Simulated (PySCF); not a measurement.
Ranking problems on computed properties.

Species are written as SMILES; each is one conformer at its optimised geometry, gas phase (atoms past krypton carry core potentials, spin–orbit coupling is left out). Electronic properties by PySCF.

Dipoles, sizes and rotational constants follow the conformer. The torsions of the flexible species, by atom-mapped SMILES:
- `[CH3:1][C@H:2]1[CH:3]=[CH:4][O:5][C:6]([O:7][CH2:8][F:9])=[CH:10]1`: O5–C6–O7–C8 -43°, C6–O7–C8–F9 -157°
- `[CH3:1][NH:2][BH:3][NH2:4]`: C1–N2–B3–N4 180°, H–N4–B3–N2 180°, H–N4–B3–N2 0°
- `[CH3:1][O:2][GeH2:3][F:4]`: C1–O2–Ge3–F4 -171°
- `[CH2:1]=[CH:2][C@H:3]([CH2:4][CH3:5])[C:6]([F:7])([F:8])[F:9]`: C1–C2–C3–C4 -114°, C2–C3–C4–C5 64°, C2–C3–C6–F7 63°
- `[CH3:1][C:2]([CH3:3])([CH3:4])[GeH2:5][B:6]([F:7])[F:8]`: C1–C2–Ge5–B6 -63°, C2–Ge5–B6–F7 69°

Problem. Rank by electronic spatial extent ⟨r²⟩ about the centre of nuclear charge, lowest first (CAM-B3LYP/def2-SVPD at PBE0-D3(BJ)/def2-SVP geometries).
A. `C[O][GeH2][F]` (CH5FGeO)
B. `CNC` (C2H7N)
C. `C[C@H]1C=COC(OCF)=C1` (C7H9FO2)
D. `n1occc1` (C3H3NO)
E. `CNBN` (CH7BN2)
F. `C=C[C@H](CC)C(F)(F)F` (C6H9F3)

Solution. B (205 bohr²), D (274 bohr²), E (381 bohr²), A (500 bohr²), F (1266 bohr²), C (1766 bohr²).

Problem. Rank by lowest triplet excitation (Tamm–Dancoff), lowest first (TDA CAM-B3LYP/def2-SVPD at PBE0-D3(BJ)/def2-SVP geometries).
A. `C[O][GeH2][F]` (CH5FGeO)
B. `C[C@H]1C=COC(OCF)=C1` (C7H9FO2)
C. `N(BN)C` (CH7BN2)
D. `[Br][Cd][Br]` (CdBr2)
E. `CNC` (C2H7N)
F. `c1cnoc1` (C3H3NO)

Solution. B (3.91 eV), F (4.34 eV), D (4.54 eV), E (5.67 eV), C (5.78 eV), A (6.58 eV).

Problem. Rank by HOMO energy, highest first (CAM-B3LYP/def2-SVPD at PBE0-D3(BJ)/def2-SVP geometries).
A. `c1cnoc1` (C3H3NO)
B. `C[C@H]1C=COC(OCF)=C1` (C7H9FO2)
C. `[Br][Cd][Br]` (CdBr2)
D. `CNBN` (CH7BN2)
E. `CNC` (C2H7N)

Solution. B (-7.60 eV), E (-7.79 eV), D (-7.91 eV), A (-9.26 eV), C (-9.73 eV).

Problem. By how much do the two ends of that ranking differ?

Solution. By 2.13 eV, between `C[C@H]1C=COC(OCF)=C1` and `[Br][Cd][Br]`.

Problem. Rank by HOMO–LUMO gap, highest first (CAM-B3LYP/def2-SVPD at PBE0-D3(BJ)/def2-SVP geometries).
A. `CNBN` (CH7BN2)
B. `[Br][Cd][Br]` (CdBr2)
C. `C[O][GeH2][F]` (CH5FGeO)
D. `c1cnoc1` (C3H3NO)
E. `C=C[C@H](CC)C(F)(F)F` (C6H9F3)
F. `CNC` (C2H7N)
G. `C[C@H]1C=COC(OCF)=C1` (C7H9FO2)

Solution. C (10.36 eV), E (10.22 eV), D (9.80 eV), F (9.23 eV), A (9.06 eV), G (8.66 eV), B (8.19 eV).

Problem. By how much do the two ends of that ranking differ?

Solution. By 2.17 eV, between `C[O][GeH2][F]` and `[Br][Cd][Br]`.

Problem. Rank by static isotropic polarisability, lowest first (CAM-B3LYP/def2-SVPD at PBE0-D3(BJ)/def2-SVP geometries).
A. `CNBN` (CH7BN2)
B. `c1cnoc1` (C3H3NO)
C. `C[C@H]1C=COC(OCF)=C1` (C7H9FO2)
D. `C=C[C@H](CC)C(F)(F)F` (C6H9F3)

Solution. B (41.8 au), A (46.6 au), D (75.3 au), C (90.6 au).

Problem. Give the two extremes of that set as polarisability volumes in Å³.

Solution. `c1cnoc1`: 6.20 Å³; `C[C@H]1C=COC(OCF)=C1`: 13.43 Å³.

Problem. Rank by smallest rotational constant, highest first (PBE0-D3(BJ)/def2-SVP).
A. `[Br][Cd][Br]` (CdBr2)
B. `C[C](C)(C)[GeH2][B](F)F` (C4H11BF2Ge)
C. `Fc1ccccn1` (C5H4FN)
D. `C[C@H]1C=COC(OCF)=C1` (C7H9FO2)
E. `C=C[C@H](CC)C(F)(F)F` (C6H9F3)
F. `CNC` (C2H7N)
G. `C[O][GeH2][F]` (CH5FGeO)
H. `C1=CON=C1` (C3H3NO)

Solution. F (8.280 GHz), H (4.914 GHz), G (2.486 GHz), C (1.855 GHz), E (0.966 GHz), B (0.832 GHz), D (0.620 GHz), A (0.552 GHz).

Problem. By how much do the two ends of that ranking differ?

Solution. By 7.728 GHz, between `CNC` (C2H7N) and `[Br][Cd][Br]`.

Wall-clock times with 3 to 19 atoms in the input: PBE0-D3(BJ)/def2-SVP geometry optimisation (8 runs), 10 s to 3.9 min each; TDDFT CAM-B3LYP/def2-SVPD (7 runs), 12 s to 3.5 min each. They ran on one thread of AMD EPYC 9R45 or Arm Neoverse N1 (where recorded). This isn't a like-for-like benchmark. Some hosts were shared with other jobs, which can slow a run.
